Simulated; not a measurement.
Species: F$_{2}$, charge 0, singlet. F2 (molecular fluorine, SMILES FF).
B3LYP-D3(BJ)/def2-TZVP minimum from the program:
```
F
F 1 1.3965
```
Charge 0, spin multiplicity 1.

Total energies in hartree. UHF or UKS for unpaired electrons; spin-orbit terms are left out. Cores are frozen in correlated methods. No relativity. The restricted determinant of F2 (FF, singlet) is unstable towards broken spin symmetry in at least one set run.

| species | HF/cc-pVTZ | CCSD(T)/cc-pVTZ | HF/cc-pVQZ | CCSD(T)/cc-pVQZ | CCSDT(Q)/cc-pVQZ |
|---|---|---|---|---|---|
| 1: F2 (SMILES FF) | -198.75395 | -199.29590 | -198.77020 | -199.35875 | -199.36036 |
| 2: F (doublet) | -99.40552 | -99.62036 | -99.41377 | -99.65026 | -99.65054 |

Question: Work out the enthalpy of formation at 298 K (by atomisation, with harmonic B3LYP-D3(BJ) thermal terms and the atoms' measured values of the G2/97 table; no spin-orbit terms) in kJ/mol: take Hartree-Fock from cc-pVQZ, extrapolate the CCSD(T) correlation energy as X^-3 (X = 3, 4), and add CCSDT(Q) - CCSD(T) in cc-pVQZ. The further terms named in the bracket sum to +0.06125 hartree. 1 hartree = 2625.5 kJ/mol.

Answer: 
Species 1: correlation (64·(-0.58855) - 27·(-0.54195))/37 = -0.62256; step -0.00161; E1 = -198.77020 + (-0.62256) + (-0.00161) = -199.39437
Species 2: correlation (64·(-0.23649) - 27·(-0.21484))/37 = -0.25229; step -0.00028; E2 = -99.41377 + (-0.25229) + (-0.00028) = -99.66634
+1·E1 -2·E2 +0.06125 = -0.00044 hartree = -1.2 kJ/mol. Measured: 0.0 kcal/mol, 0.0 kJ/mol (Active Thermochemical Tables 1.112 (ions: stationary electron), as tabulated in the package chemicals); atomic spin-orbit terms, which the calculations lack, would raise the computed values. The composite differs from it by -1.2 kJ/mol; core, relativistic and spin-orbit terms are not in it.
